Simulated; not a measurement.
Breaking the Al1–Cl2 bond in AlCl (multiplicity 1 held). Energies count from the point at 2.160 Å.


Restricted levels (R-, RO-) in cc, def2 and unpolarised 6-31G sets keep to the state of the molecule at rest. U- levels take the lowest unrestricted solution at each point, which mixes spins at long bonds. Full CI gives the lowest state of the spin. Curves can end on different states.

Correlated levels freeze the cores.

Codes used: unnamed code (Gaussian orbitals). Values without a source in brackets are computed.

The comparison value is 92.57 kcal/mol (FCI/6-31G). Full CI is exact for the correlated electrons in its own basis alone.

### Question
Order these levels by the size of their error in the energy at R = 8.641 Å, against full CI in the same basis, smallest first: R-MP2/6-31G, R-HF/6-31G, U-HF/6-31G, U-MP2/6-31G, U-SCS-MP2/6-31G. Give each level's value less the comparison value.

### Answer
U-MP2/6-31G (-0.71 kcal/mol), U-SCS-MP2/6-31G (-1.59 kcal/mol), U-HF/6-31G (-16.67 kcal/mol), R-HF/6-31G (20.30 kcal/mol), R-MP2/6-31G (21.53 kcal/mol)

Doubts at one or more of the structures used: a restricted determinant that unrestricted orbitals would lower (R-MP2/6-31G, R-HF/6-31G); a spin-contaminated determinant (U-HF/6-31G, U-MP2/6-31G, U-SCS-MP2/6-31G).

The program is a quantum-chemistry and plane-wave code.
